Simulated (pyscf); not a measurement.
Four-centre exchange: HS–GaH₂ + HCl -> H₂S + Cl–GaH₂

Gas phase, singlet surface, charge 0. Bonds broken: S1–Ga2, Cl6–H7. Bonds formed: S1–H7, Ga2–Cl6. PySCF, gas phase, ωB97X-D3(BJ)/def2-SVP geometries. MP2 and CC: frozen core, UHF for open shells. ΔMP2 is the change of the MP2 total energy from the triple- to the quadruple-zeta basis.

Transition state (Å):

```xyz
7

S      0.4216    -1.1362     0.1314
Ga    -1.5428     0.1417     0.2171
H      0.1171    -1.7656    -1.0211
H     -2.5910    -0.3185    -0.8332
H     -1.7041     0.7916     1.6174
Cl    -0.0611     1.7246    -1.0085
H      0.5841     0.4539    -0.6295
```

One imaginary mode, 564i cm⁻¹; descent along it reached the two sides named, in the forms told below.

```json
[
 {"bond": "S1–Ga2", "change": "breaks", "reactant side (Å)": "2.245", "saddle": "2.345", "product side": "2.594"},
 {"bond": "Cl6–H7", "change": "breaks", "reactant side (Å)": "1.304", "saddle": "1.475", "product side": "3.2"},
 {"bond": "S1–H7", "change": "forms", "reactant side (Å)": "2.445", "saddle": "1.770", "product side": "1.348"},
 {"bond": "Ga2–Cl6", "change": "forms", "reactant side (Å)": "2.8", "saddle": "2.491", "product side": "2.195"}
]
```

Electronic energies relative to the separated reactants (kJ/mol):

```json
[
 {"level": "ωB97X-D3(BJ)/def2-TZVP", "barrier": "-19.4", "reaction energy": "-26.7", "reverse barrier": "7.2"},
 {"level": "PBE/def2-TZVP", "barrier": "-28.2", "reaction energy": "-23.8", "reverse barrier": "-4.4"},
 {"level": "r²SCAN/def2-TZVP", "barrier": "-29.1", "reaction energy": "-26.7", "reverse barrier": "-2.4"},
 {"level": "B3LYP-D3(BJ)/def2-TZVP", "barrier": "-16.0", "reaction energy": "-29.1", "reverse barrier": "13.1"},
 {"level": "PBE0-D3(BJ)/def2-TZVP", "barrier": "-25.9", "reaction energy": "-25.6", "reverse barrier": "-0.3"},
 {"level": "M06-2X/def2-TZVP", "barrier": "-16.2", "reaction energy": "-33.4", "reverse barrier": "17.2"},
 {"level": "ωB97M-D3(BJ)/def2-TZVP", "barrier": "-6.8", "reaction energy": "-30.0", "reverse barrier": "23.2"},
 {"level": "HF/def2-TZVP", "barrier": "50.7", "reaction energy": "-42.7", "reverse barrier": "93.3"},
 {"level": "MP2/def2-QZVPP", "barrier": "-14.7", "reaction energy": "-24.6", "reverse barrier": "9.8"},
 {"level": "CCSD/def2-TZVPP", "barrier": "7.1", "reaction energy": "-27.7", "reverse barrier": "34.8"},
 {"level": "CCSD(T)/def2-TZVPP", "barrier": "-3.6", "reaction energy": "-25.5", "reverse barrier": "21.9"},
 {"level": "CCSD(T)/def2-TZVPP + ΔMP2(QZVPP)", "barrier": "-4.6", "reaction energy": "-25.0", "reverse barrier": "20.4"}
]
```

With CCSD(T)/def2-TZVPP + ΔMP2(QZVPP) energies and thermal terms (ideal gas, 1 atm, RRHO with modes under 100 cm⁻¹ raised to 100, one conformer, R ln 2 for chiral ones without a mode under 150 cm⁻¹), in kJ/mol:

| T (K) | ΔH‡ | ΔG‡ | ΔH | ΔG |
|---|---|---|---|---|
| 298 | -9.0 | 33.0 | -25.2 | -26.9 |
| 600 | -9.2 | 75.8 | -27.1 | -27.9 |
| 900 | -7.5 | 117.9 | -28.7 | -27.9 |
| 1200 | -5.5 | 159.4 | -30.2 | -27.4 |

On the reactant side the descent ends in a complex, 31.1 kJ/mol under the separated species and 11.7 kJ/mol under the saddle at ωB97X-D3(BJ)/def2-TZVP. On the product side the descent ends in an adduct with a Ga–S contact, 66.2 kJ/mol under the separated species and 73.4 kJ/mol under the saddle at ωB97X-D3(BJ)/def2-TZVP. At ωB97X-D3(BJ), PBE, r²SCAN, B3LYP-D3(BJ), PBE0-D3(BJ), M06-2X, ωB97M-D3(BJ), MP2, CCSD(T), CCSD(T) the saddle lies under the separated reactants, which points to a path from their complex (located at ωB97X-D3(BJ) alone). At PBE, r²SCAN and, barely, PBE0-D3(BJ) the saddle lies under the separated products, which points to a path from their complex (located at ωB97X-D3(BJ) alone). What is counted as broken (Ga–S) persists as a longer contact in the product adduct; parting that adduct is a step of its own. One saddle was located; it need not be the lowest between these sides. The CCSD(T) − MP2 part came from the unnamed code, without density fitting, on the same reference. The frozen core leaves the outer d or s,p core shells of the metals and heavy elements correlated in the MP2 and CC values, and def2-TZVPP describes them poorly, which can shift differences by a few kcal/mol. Elements up to Kr have no core potential and no relativistic terms here.
